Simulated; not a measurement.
The input, for the program:

```yaml
crystal:
  periodic: [false, false, false]
  atoms:
    - {symbol: C, position_ang: [0.000000, 0.000000, 0.044733]}
    - {symbol: C, position_ang: [0.000000, 0.000000, -1.155483]}
    - {symbol: H, position_ang: [0.000000, 0.000000, 1.110750]}
basis:
  gaussian: {orbitals: 6-31G}
magnetization: {spin_polarized: false, initial_magnetization: 1}
correlation: {active_space: {ras: {orbitals: [4, 1, 13], electrons: 29, max_holes: 2, max_particles: 2}, fixed_orbitals: true}}
```

```sh
$ dft run in.yaml --threads 1 --pin off --events-out ev --progress --plain --max-ram 2393MiB
```

Q: One thing in this input was set wrong on purpose, beside settings that are merely unusual. What is the gravest fault, and what does the program do?

A: Electron count of the space is wrong. How the run ends: stopped by an error.
```
286 factors; integrals over basis functions are off by at most 2.5e-4 eV
mean field evaluation 1: about -2069.6267 eV, gradient 1.4e1 eV
mean field evaluation 2: about -2069.6372 eV, gradient 1.4e1 eV
mean field evaluation 4: about -2070.9483 eV, gradient 3.1e0 eV
mean field evaluation 8: about -2070.9896 eV, gradient 3.7e-2 eV
mean field evaluation 16: about -2070.5365 eV, gradient 6.0e-2 eV
mean field -2070.98964917 eV, -76.1074658398 hartree, gradient 2.0e-6 eV, S^2 0.750000; 6 other end points of the search recorded, 0 dependent functions left out
reference -2070.98964917 eV, -76.1074658398 hartree; 7, 6 occupied and 13, 14 virtual orbitals, 286 factors
Error: 29 electrons in 18 orbitals form no window around the highest filled level of the reference
```

The run behind this (3 atoms in its input) lasted 0.12 s of wall time on one thread of Arm Neoverse V1. The host was shared with other jobs. The program was a development build.
